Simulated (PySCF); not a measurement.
1,2-hexadiene, C6H10.
Numbering: `[CH2:1]=[C:2]=[CH:3][CH2:4][CH2:5][CH3:6]` (hydrogens: H7, H8 on C1; H9 on C3; H10, H11 on C4; H12, H13 on C5; H14, H15, H16 on C6)

The same species was optimised twice, with GFN2-xTB and with PBE0-D3(BJ)/def2-SVP (PySCF), and the same property calculations (PySCF, gas phase) were run on both structures.

```
     coordinate  GFN2-xTB  PBE0-D3(BJ)/def2-SVP  change
      C1=C2 (Å)     1.295                 1.309  +0.014
      C2=C3 (Å)     1.296                 1.310  +0.014
      C4–C5 (Å)     1.531                 1.528  -0.003
      C5–C6 (Å)     1.523                 1.520  -0.003
      C3–C4 (Å)     1.503                 1.503   0.000
   C3–C4–C5 (°)     110.9                 112.8    +1.9
   C4–C5–C6 (°)     111.7                 113.0    +1.3
   C2–C3–C4 (°)     124.1                 125.2    +1.1
   C1–C2–C3 (°)     178.9                 179.5    +0.6
C2–C3–C4–C5 (°)       112                   114      +2
C3–C4–C5–C6 (°)       179                   178      -1
```

Rotational constants: A = 12327, B = 1385, C = 1349 MHz (GFN2-xTB) against A = 12755, B = 1342, C = 1312 MHz (PBE0-D3(BJ)/def2-SVP). Point groups within 0.08 Å: C1 and C1.

On the GFN2-xTB structure: HOMO (eV) -7.21 [PBE0/pcSseg-1]; LUMO (eV) 0.46 [PBE0/pcSseg-1]; dipole (D) 0.48 [PBE0/pcSseg-1]; GIAO shielding of C1 (ppm) 109.6 [PBE0/pcSseg-1]; GIAO shielding of C2 (ppm) -33.7 [PBE0/pcSseg-1]; GIAO shielding of C3 (ppm) 90.2 [PBE0/pcSseg-1]; GIAO shielding of C4 (ppm) 148.8 [PBE0/pcSseg-1]; GIAO shielding of C5 (ppm) 156.9 [PBE0/pcSseg-1]; GIAO shielding of C6 (ppm) 169.8 [PBE0/pcSseg-1].

Task: What do these properties become on the PBE0-D3(BJ)/def2-SVP structure?

Result: 
```json
{"property": "HOMO (eV)", "level": "PBE0/pcSseg-1", "on GFN2-xTB": "-7.21", "on PBE0-D3(BJ)/def2-SVP": "-7.21", "change": "0.00"}
{"property": "LUMO (eV)", "level": "PBE0/pcSseg-1", "on GFN2-xTB": "0.46", "on PBE0-D3(BJ)/def2-SVP": "0.38", "change": "-0.08"}
{"property": "dipole (D)", "level": "PBE0/pcSseg-1", "on GFN2-xTB": "0.48", "on PBE0-D3(BJ)/def2-SVP": "0.48", "change": "0.00"}
{"property": "energy, GFN2-xTB geometry as zero (kcal/mol)", "level": "PBE0/pcSseg-1", "on GFN2-xTB": "0.0", "on PBE0-D3(BJ)/def2-SVP": "-0.6", "change": "-0.6"}
{"property": "GIAO shielding of C1 (ppm)", "level": "PBE0/pcSseg-1", "on GFN2-xTB": "109.6", "on PBE0-D3(BJ)/def2-SVP": "106.0", "change": "-3.6"}
{"property": "GIAO shielding of C2 (ppm)", "level": "PBE0/pcSseg-1", "on GFN2-xTB": "-33.7", "on PBE0-D3(BJ)/def2-SVP": "-38.9", "change": "-5.2"}
{"property": "GIAO shielding of C3 (ppm)", "level": "PBE0/pcSseg-1", "on GFN2-xTB": "90.2", "on PBE0-D3(BJ)/def2-SVP": "87.7", "change": "-2.5"}
{"property": "GIAO shielding of C4 (ppm)", "level": "PBE0/pcSseg-1", "on GFN2-xTB": "148.8", "on PBE0-D3(BJ)/def2-SVP": "148.4", "change": "-0.4"}
{"property": "GIAO shielding of C5 (ppm)", "level": "PBE0/pcSseg-1", "on GFN2-xTB": "156.9", "on PBE0-D3(BJ)/def2-SVP": "156.5", "change": "-0.4"}
{"property": "GIAO shielding of C6 (ppm)", "level": "PBE0/pcSseg-1", "on GFN2-xTB": "169.8", "on PBE0-D3(BJ)/def2-SVP": "168.0", "change": "-1.8"}
```

The heavy atoms differ by 0.040 Å rms after alignment. Among bonds between heavy atoms C1=C2 and C2=C3 change most and about equally (+0.014 Å). Changes are differences of the printed values. Neither structure is proved a minimum here.

Shape of the structure used: `[CH2:1]=[C:2]=[CH:3][CH2:4][CH2:5][CH3:6]`: C2–C3–C4–C5 114°, C3–C4–C5–C6 178°.

Wall time of the runs with 16 atoms in the input: PBE0-D3(BJ)/def2-SVP geometry optimisation, 23 s; PBE0/pcSseg-1 NMR shielding (2 runs), 15 to 46 s each. They ran on one thread of Intel Xeon at 2.7 GHz (where recorded). This isn't a like-for-like benchmark. Some hosts were shared with other jobs, which can slow a run.
